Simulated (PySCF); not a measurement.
# Level of theory and bond dissociation enthalpies: `N#CCC=O` (C3H3NO)

Optimised structure (Å), atoms numbered from 1:
```
N     2.4496    0.5573   -0.2951
C     1.4191    0.0532   -0.1468
C     0.0989   -0.5270    0.0321
C    -1.0253    0.5054    0.0281
O    -2.1564    0.2101   -0.2212
H     0.0614   -1.0492    1.0052
H    -0.1117   -1.2818   -0.7413
H    -0.7237    1.5484    0.2964
```

All levels share the PBE0-D3(BJ)/def2-SVP structures and the PBE0-D3(BJ)/def2-SVP thermal terms; only the single-point energies (PySCF) change. Values are bond dissociation enthalpies (298 K, kJ/mol).

| level | C3–C4 | C3–H | C4–H | time |
| --- | --- | --- | --- | --- |
| B3LYP/aug-cc-pVDZ (grid 1) | 275 | 344 | 367 | 26 s |
| B97-2/def2-TZVP (grid 2, damp 0.5) | 290 | 345 | 367 | 83 s |
| LC-ωPBE/def2-TZVP (grid 3) | 296 | 357 | 365 | 110 s |
| PBE0-D3(BJ)/def2-TZVP | 298 | 347 | 367 | – |

Times are wall times for all single points of a level on 1 thread of Intel Xeon @ 2.70GHz, a shared host; the dash marks the run that also made the structures. LC-ωPBE ran on a slower path of this set-up, which computes the density-fitting integrals anew in every SCF cycle while the other levels store them. This lengthens the times of such levels.

The widest spread is that of C3–C4: 23 kJ/mol, from 275 to 298.

Note: radicals beside a multiple bond are drawn in one resonance form, and their spin spreads.
